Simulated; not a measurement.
# What a trial cell of GaW3 relaxes into

Theory: DFT PBE, scalar-relativistic, plane waves, PAW. Cutoff 420 eV, Γ-centred k mesh, Gaussian smearing, no spin polarisation in the final step.

The start puts GaW3 on the Cu3Au (L1_2) structure type (Pm-3m, No. 221), with Ga in place of Au, W in place of Cu, at a guessed volume.

```
Ga W
1.0
     4.00271    0.00000    0.00000
     0.00000    4.00271    0.00000
     0.00000    0.00000    4.00271
Ga W
1 3
Direct
  0.00000 0.00000 0.00000
  0.00000 0.50000 0.50000
  0.50000 0.00000 0.50000
  0.50000 0.50000 0.00000
```

Cell and atoms relax at zero pressure; the relaxation can't lower the symmetry of the start. After a coarse first stage the cell is made exact in the group found at 0.06 Å.

The zero of energy is the elements' standard structures at the same level; no fitted shifts are applied.

Which crystal results?

It keeps Pm-3m (No. 221). The result has the Cu3Au (L1_2) structure. Conventional cell: a = 3.980 Å. Ga has 12 W at 2.81 Å; around W lie 4 Ga at 2.81 Å and 8 W at 2.81 Å.

```xyz
4
Lattice="3.9802 0.0000 0.0000 0.0000 3.9802 0.0000 0.0000 0.0000 3.9802" Properties=species:S:1:pos:R:3 pbc="T T T"
Ga    0.0000    0.0000    0.0000
W     0.0000    1.9901    1.9901
W     1.9901    0.0000    1.9901
W     1.9901    1.9901    0.0000
```

What are its volume, energy, density and gap?

The volume per atom is 15.76 Å³ and the density is 16.36 g/cm³. The energy over the elements is 0.28 eV/atom and the gap on the 12×12×12 mesh is 0 eV (a metal).

The final run used a 12×12×12 mesh on its 4-atom cell and 0.10 eV smearing. For metals, differences of a few meV/atom aren't resolved. Spin–orbit coupling is left out. Symmetry constrained the relaxation, so the result can be a saddle point.

Cost: 3 runs of about 0.78 core-minutes in all, on Arm Neoverse V2 (shared hosts).